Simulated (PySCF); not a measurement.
**SiH2F (SMILES F[SiH2]) at UCCSDT/STO-3G**

Aim: the energy change on altering one bond length of SiH2F at UCCSDT/STO-3G, from 2 runs. 

The calculation is run with PySCF 2.14.0.

8 further runs of the same task are left out: 8 set aside as unsound or not needed.

## Step 1: The structure to begin with

SiH2F has 4 atoms, charge 0, and is taken as a doublet. As SMILES, `F[SiH2]`. Geometry: relaxed at GFN2-xTB.

Bond lengths: F1–Si2 1.621 Å, Si2–H3 1.448 Å, Si2–H4 1.448 Å. Angles: F1–Si2–H3 104.7°, F1–Si2–H4 104.7°, H3–Si2–H4 120.2°.

## Step 2: A single-point energy at UCCSDT/STO-3G

Contents of job.py:

```python
# F[SiH2]
from pyscf import gto, scf, cc

mol = gto.M(
    atom='''
F      2.278235     1.223673    -0.804097
Si    -0.230830    -0.500626    -0.466517
H     -2.305334     1.282217    -0.494428
H      0.257929    -2.005264     1.765042
''',
    unit='bohr',
    verbose=3,
    charge=0,
    basis='sto-3g',
    max_memory=1860,
    spin=1,
)

mf = scf.UHF(mol)
mf.conv_tol = 1e-10
mf.kernel()
if not mf.converged:
    mf = mf.newton().run(mf.mo_coeff, mf.mo_occ)

mycc = cc.CCSDT(mf, frozen=6)
mycc.kernel()
e_tot = mycc.e_tot
print('E(%s) = %.9f' % ('CCSDT', e_tot))
```

The run is started by

```sh
$ OMP_NUM_THREADS=1 python job.py
```

Standard output:

```text
converged SCF energy = -384.750053217055  <S^2> = 0.75164274  2S+1 = 2.0016421
_make_eris_incore_UCCSDT

WARN: A large `blksize_v_aaa` is being used, which may cause large memory consumption
      for storing contraction intermediates. If memory is sufficient, consider using
      `pyscf.cc.uccsdt_highm.UCCSDT` instead.

WARN: A large `blksize_v_aab` is being used, which may cause large memory consumption
      for storing contraction intermediates. If memory is sufficient, consider using
      `pyscf.cc.uccsdt_highm.UCCSDT` instead.

UCCSDT converged
E(UCCSDT) = -384.8170529620445   E_corr = -0.06699974498950631
E_corr(same-spin) = -0.00631613804763198
E_corr(oppo-spin) = -0.0606836069418743
E(CCSDT) = -384.817052962
```

Wall time 1.1 s (1 thread of Arm Neoverse V2, shared host); peak memory 0.1 GiB.

## Step 3: The distorted shape, same level

Contents of calc.py:

```python
from pyscf import gto, cc

mol = gto.M(
    atom='''
F        2.522909      -0.484573      -0.407786
Si       1.195169      -1.397033      -0.229146
H       -1.219930       0.678520      -0.261640
H        1.453809      -2.193253       0.951744
''',
    charge=0,
    spin=1,
    basis='sto-3g',
    max_memory=1860,
    verbose=3,
)

hf = mol.UHF()
hf.conv_tol = 1e-10
hf.kernel()
if not hf.converged:
    hf = hf.newton().run(hf.mo_coeff, hf.mo_occ)

mycc = cc.CCSDT(hf, frozen=6)
mycc.kernel()
energy = mycc.e_tot
print('Final energy', energy)
```

The run is started by

```sh
$ OMP_NUM_THREADS=1 python calc.py
```

Standard output:

```text
converged SCF energy = -384.631191882987  <S^2> = 0.81450551  2S+1 = 2.0634975
_make_eris_incore_UCCSDT

WARN: A large `blksize_v_aaa` is being used, which may cause large memory consumption
      for storing contraction intermediates. If memory is sufficient, consider using
      `pyscf.cc.uccsdt_highm.UCCSDT` instead.

WARN: A large `blksize_v_aab` is being used, which may cause large memory consumption
      for storing contraction intermediates. If memory is sufficient, consider using
      `pyscf.cc.uccsdt_highm.UCCSDT` instead.

UCCSDT converged
E(UCCSDT) = -384.7039101139764   E_corr = -0.07271823098899934
E_corr(same-spin) = -0.0102220912821055
E_corr(oppo-spin) = -0.0624961397068938
Final energy -384.7039101139764
```

Run time: 1.5 s. Hardware: 1 thread of Arm Neoverse V2, shared host; peak memory 0.12 GiB.

## Step 4: Results

Level: UCCSDT/STO-3G, 6 core orbitals frozen.

| quantity | value |
| --- | --- |
| first shape: total energy | -384.81705 Eh |
| first shape: dipole moment (Hartree–Fock density) | 1.53 D |
| first shape: HOMO energy (Hartree–Fock orbitals) (highest over α and β) | -6.36 eV |
| first shape: LUMO energy (Hartree–Fock orbitals) (lowest over α and β) | 6.27 eV |
| first shape: correlation energy (6 core orbitals frozen) | -67.0 mEh |
| first shape: ⟨S²⟩ of the reference determinant | 0.752 |
| first shape: T1 diagnostic | 0.015 |
| distorted shape: total energy | -384.70391 Eh |
| distorted shape: dipole moment (Hartree–Fock density) | 0.62 D |
| distorted shape: HOMO energy (Hartree–Fock orbitals) (highest over α and β) | -6.03 eV |
| distorted shape: LUMO energy (Hartree–Fock orbitals) (lowest over α and β) | 6.32 eV |
| distorted shape: correlation energy (6 core orbitals frozen) | -72.7 mEh |
| distorted shape: ⟨S²⟩ of the reference determinant | 0.815 |
| distorted shape: T1 diagnostic | 0.036 |
| energy change with the Si2–H3 bond stretched from 1.448 to 3.185 Å | 3.079 eV |

In words: With the Si2–H3 bond stretched from 1.448 to 3.185 Å the energy rises by 3.08 eV (71 kcal/mol). The first shape isn't relaxed at this level, so the change isn't measured from a minimum. The minimal basis adds a large error of its own.
